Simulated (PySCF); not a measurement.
Gas-phase reaction: 6 HCl + 2 C3H4 (allene) ⇌ t-C2H2Cl2 + 4 CH3Cl

Computed with PySCF and rigid-rotor harmonic-oscillator thermochemistry at 1 bar. † marks an energy on the PBE0/def2-TZVP geometry and frequencies. CCSD(T) freezes the core. All species are closed-shell singlets. B3LYP is the form with VWN-RPA correlation. CCSD(T) isn't extrapolated to the basis-set limit; its ΔH°(298 K) is -113.4 kJ in def2-SVP and -137.8 kJ in def2-TZVPP. The harmonic model lacks anharmonicity and excited electronic states, which grow with temperature; levels with a mode under 35 cm⁻¹ are left out.

```csv
level,"ΔE electronic, kJ","ΔH°(298 K), kJ","ΔS°(298 K), J/K","ΔG°(1600 K), kJ"
B3LYP/def2-TZVP†,-200,-132,-379,516
CCSD(T)/def2-SVP†,-182,-113,-379,534
CCSD(T)/def2-TZVPP†,-206,-138,-379,510
ωB97M-V/def2-TZVP†,-239,-171,-379,477
ωB97X-V/def2-TZVP†,-272,-204,-379,443
```
ΔH° is lowest at ωB97X-V/def2-TZVP† and highest at CCSD(T)/def2-SVP†. No reference value is set beside these.
